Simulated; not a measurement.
A further run on C6 (the lowest singlet isomer of a short search).

```yaml
crystal:
  periodic: [false, false, false]
  atoms:
    - {symbol: C, position_ang: [-0.561302, 1.364292, -0.009323]}
    - {symbol: C, position_ang: [-1.082587, 0.145643, 0.031214]}
    - {symbol: C, position_ang: [0.415771, -1.010558, 0.006915]}
    - {symbol: C, position_ang: [1.461524, -0.196623, -0.042114]}
    - {symbol: C, position_ang: [-0.900219, -1.167666, 0.051409]}
    - {symbol: C, position_ang: [0.666813, 0.864912, -0.038101]}
basis:
  gaussian: {orbitals: def2-TZVP, point_charges: [{charge: 0.50, position_ang: [5.399, 0.107, 0.833]}]}
hamiltonian: {xc: {name: HF}, pseudopotentials: {relativity: none}}
correlation: {method: ccsd, electrons: outside_noble_gas}
```

```sh
$ dft run in.yaml --threads 2 --pin off --events-out ev --progress --plain --max-ram 4352MiB
```

Shortened log:

```
Functional definition: HF
1182 factors; integrals over basis functions are off by at most 8.2e-4 eV
mean field evaluation 1: about -6170.4473 eV, gradient 2.9e1 eV
mean field evaluation 2: about -6170.9988 eV, gradient 2.9e1 eV
mean field evaluation 4: about -6173.7139 eV, gradient 4.3e0 eV
mean field evaluation 8: about -6173.8152 eV, gradient 8.4e-1 eV
mean field evaluation 16: about -6173.8278 eV, gradient 1.7e-6 eV
mean field -6173.82780194 eV, -226.8839869505 hartree, gradient 1.8e-6 eV, S^2 0.000000; 0 other end points of the search recorded, 0 dependent functions left out; unrestricted orbitals would lower it
6 core orbitals not correlated: weight in the atoms' cores, before any rotation towards them, 1.000 or more for the frozen orbitals, at most 0.000 for the correlated occupied ones
reference -6173.82780194 eV, -226.8839869505 hartree; 12, 12 occupied and 168, 168 virtual orbitals, 1182 factors
second order -24.03140334 eV of doubles, -0.00000000 eV of singles
cycle   1  -22.56419282 eV  change     1.5e0 eV  update   1.9e-1
cycle   2  -23.64523671 eV  change    -1.1e0 eV  update   7.0e-2
cycle   3  -23.90851028 eV  change   -2.6e-1 eV  update   4.2e-2
cycle   4  -23.87375674 eV  change    3.5e-2 eV  update   1.5e-2
cycle   5  -23.86591209 eV  change    7.8e-3 eV  update   6.8e-3
cycle   6  -23.86965797 eV  change   -3.7e-3 eV  update   2.6e-3
cycle   7  -23.86764280 eV  change    2.0e-3 eV  update   8.9e-4
cycle   8  -23.86748792 eV  change    1.5e-4 eV  update   3.8e-4
cycle   9  -23.86771591 eV  change   -2.3e-4 eV  update   2.0e-4
cycle  10  -23.86773220 eV  change   -1.6e-5 eV  update   9.1e-5
cycle  11  -23.86766272 eV  change    6.9e-5 eV  update   6.7e-5
cycle  12  -23.86772055 eV  change   -5.8e-5 eV  update   3.1e-5
cycle  13  -23.86771844 eV  change    2.1e-6 eV  update   1.8e-5
Total energy: -6197.69552038 eV, -227.7611094249 hartree
```

Run time 33 s (2 threads of Arm Neoverse V1 on a shared host), peak host memory 2.1 GiB.

Correlated methods freeze 6 core orbitals. T1 of the charge 0 singlet is large (up to 0.034), so the single-reference result is doubtful. The restricted singlet (for correlated methods, its reference) is unstable: a solution with broken spin symmetry lies lower.
